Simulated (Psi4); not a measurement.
# C2H3S (SMILES C=[C]S) at UBLYP/def2-SVPD

Aim: the vertical doublet–quartet gap of C2H3S at UBLYP/def2-SVPD, from 2 runs. The job is set up through a Python script.

Program for the calculation: Psi4 1.11.

### 1 The structure to begin with

C2H3S: 6 atoms, total charge 0, spin state doublet. SMILES: `C=[C]S`. Geometry: relaxed at GFN2-xTB.

Bond lengths: C1–C2 1.301 Å, C2–S3 1.692 Å, C1–H4 1.080 Å, C1–H5 1.088 Å, S3–H6 1.342 Å. Angles: C1–C2–S3 137.6°, C2–C1–H4 120.5°, C2–C1–H5 124.4°, C2–S3–H6 95.6°, H4–C1–H5 115.0°.

### 2 Energy and gradient at UBLYP/def2-SVPD

Input file c2h3s.xyz:

```xyz
6
C2H3S
C     -0.357980     0.138860    -0.976080
C     -0.265150    -0.162780     0.286270
S      0.936320    -0.665150     1.366470
H     -1.323590     0.290760    -1.434170
H      0.493710     0.303210    -1.632720
H      0.516690     0.095090     2.390240
```

Input file c2h3s.py:

```python
import psi4

psi4.set_memory(1600000000)
psi4.set_num_threads(1)
psi4.set_output_file('run.log', False)

with open('c2h3s.xyz') as f:
    atoms = ''.join(f.readlines()[2:])
molecule = psi4.geometry('0 2\n' + atoms + 'symmetry c1')

psi4.set_options({
    'basis': 'def2-SVPD',
    'reference': 'uks',
    'puream': True,
    'e_convergence': 1e-09,
    'd_convergence': 1e-08,
    'scf_type': 'pk',
    'dft_radial_points': 99,
    'dft_spherical_points': 590,
    'maxiter': 200,
})

e, wfn = psi4.gradient("blyp", return_wfn=True)
print('gradient / Eh bohr^-1')
print(e.np.round(6))
print(f'energy = {wfn.energy():.10f} Eh')
```

Launch:

```bash
$ python c2h3s.py
```

run.log, shortened:

```text
[...]
   @UKS iter   3:  -475.84223266590095   -3.95551e+00   3.08575e-03 ADIIS/DIIS
[...]
   @UKS iter  15:  -475.89440229592878   -4.32010e-12   9.80430e-09 DIIS
[...]
   @S^2 Expected:                7.500000000E-01
[...]
  Nuclear repulsion =   85.843448263747604
[...]
    Number of basis functions: 91
[...]
  -Total Gradient:
     Atom            X                  Y                   Z
    ------   -----------------  -----------------  -----------------
       1        0.001854958359    -0.006351048498     0.022125167771
       2        0.006863269506     0.003920650864    -0.021478382028
       3       -0.012779232656     0.011139083192    -0.002585667226
       4        0.014351177959    -0.000712482944     0.007508813904
       5       -0.011154720919    -0.001690127446     0.006291760077
       6        0.000866378165    -0.006306149556    -0.011861835253
[...]
```

On the terminal:

```text
gradient / Eh bohr^-1
[[ 0.001855 -0.006351  0.022125]
 [ 0.006863  0.003921 -0.021478]
 [-0.012779  0.011139 -0.002586]
 [ 0.014351 -0.000712  0.007509]
 [-0.011155 -0.00169   0.006292]
 [ 0.000866 -0.006306 -0.011862]]
energy = -475.8944022959 Eh
```

Wall time 34 s (1 thread of Intel Xeon Platinum 8488C (Sapphire Rapids), shared host); peak memory 0.76 GiB.

### 3 The quartet at the same level

Input file job.py:

```python
import psi4

psi4.set_memory(1600000000)
psi4.set_num_threads(1)
psi4.set_output_file('c2h3s.out', False)

molecule = psi4.geometry("""
0 4
C     -0.357980     0.138860    -0.976080
C     -0.265150    -0.162780     0.286270
S      0.936320    -0.665150     1.366470
H     -1.323590     0.290760    -1.434170
H      0.493710     0.303210    -1.632720
H      0.516690     0.095090     2.390240
symmetry c1
""")

psi4.set_options({
    'reference': 'uks',
    'puream': True,
    'e_convergence': 1e-09,
    'd_convergence': 1e-08,
    'scf_type': 'pk',
    'dft_radial_points': 99,
    'dft_spherical_points': 590,
    'maxiter': 200,
})

energy_value, wavefunction = psi4.gradient('blyp/def2-SVPD', molecule=molecule, return_wfn=True)
psi4.oeprop(wavefunction, 'LOWDIN_CHARGES', 'QUADRUPOLE', 'MULLIKEN_CHARGES')
print('gradient / Eh bohr^-1')
print(energy_value.np.round(6))
print(f'energy = {wavefunction.energy():.10f} Eh')
```

Launch:

```bash
$ python job.py
```

c2h3s.out, shortened:

```text
[...]
  Running in c1 symmetry.
[...]
  Nuclear repulsion =   85.843448263747604
[...]
  Multiplicity = 4
[...]
  Nalpha       = 17
  Nbeta        = 14
[...]
   @UKS iter   1:  -475.10124015813301    5.29212e-01   1.07533e-02 DIIS/ADIIS
[...]
   @UKS iter  13:  -475.73477845733413   -3.64707e-10   7.19566e-08 DIIS
[...]
   @S^2 Observed:                3.756357388E+00
[...]
 Multipole Moments:
 ------------------------------------------------------------------------------------
     Multipole            Electronic (a.u.)      Nuclear  (a.u.)        Total (a.u.)
 ------------------------------------------------------------------------------------
 L = 1.  Multiply by 2.5417464519 to convert [e a0] to [Debye]
 Dipole X            :          1.3810071           -1.3343878            0.0466193
 Dipole Y            :         -1.5229712            1.6321220            0.1091507
 Dipole Z            :          2.3750398           -2.2694085            0.1056314
 Magnitude           :                                                    0.1588875
 L = 2.  Multiply by 1.3450342976 to convert [e a0^2] to [Debye ang]
 Quadrupole XX       :        -68.6907001           48.7215852          -19.9691149
 Quadrupole XY       :         23.2335599          -23.7475443           -0.5139845
[...]
  Mulliken Charges: (a.u.)
   Center  Symbol    Alpha    Beta     Spin     Total
       1     C     3.22858  2.31533  0.91325  0.45609
       2     C     3.71566  2.26979  1.44586  0.01455
       3     S     8.34337  7.87527  0.46809 -0.21864
       4     H     0.59264  0.57517  0.01747 -0.16781
       5     H     0.66873  0.60975  0.05898 -0.27848
       6     H     0.45103  0.35468  0.09635  0.19430
   Total alpha = 17.00000, Total beta = 14.00000, Total charge =  0.00000
  Lowdin Charges: (a.u.)
   Center  Symbol    Alpha    Beta     Spin     Total
[...]
```

Standard output:

```text
gradient / Eh bohr^-1
[[ 1.34010e-02 -3.95160e-02  1.69662e-01]
 [-1.58960e-02  4.96610e-02 -1.79590e-01]
 [-3.77200e-03  6.06700e-03  1.94450e-02]
 [ 1.21710e-02 -5.24000e-03  8.39600e-03]
 [-9.66200e-03 -2.00000e-06  8.54200e-03]
 [ 3.76000e-03 -1.09700e-02 -2.64560e-02]]
energy = -475.7347784574 Eh
```

Wall time 36 s (1 thread of Intel Xeon Platinum 8488C (Sapphire Rapids), shared host); peak memory 0.76 GiB.

### 4 Outcome

At UBLYP/def2-SVPD:

| quantity | value |
| --- | --- |
| doublet: total energy | -475.89440 Eh |
| doublet: dipole moment | 0.56 D |
| doublet: HOMO energy (highest over α and β) | -4.65 eV |
| doublet: LUMO energy (lowest over α and β) | -3.20 eV |
| doublet: ⟨S²⟩ | 0.754 |
| doublet: largest force on an atom | 1.188 eV/Å |
| quartet: total energy | -475.73478 Eh |
| quartet: dipole moment | 0.40 D |
| quartet: HOMO energy (highest over α and β) | -1.89 eV |
| quartet: ⟨S²⟩ | 3.756 |
| quartet: largest force on an atom | 9.616 eV/Å |
| vertical energy of the quartet above the doublet | 4.344 eV |

At this shape the quartet lies 4.34 eV (419 kJ/mol) above the doublet. The largest force (doublet) is 1.19 eV/Å: the shape isn't a stationary point for this species at this level. Mulliken charges (quartet) run from -0.28 on H5 to +0.46 on C1; in a basis this large or diffuse they mean little.
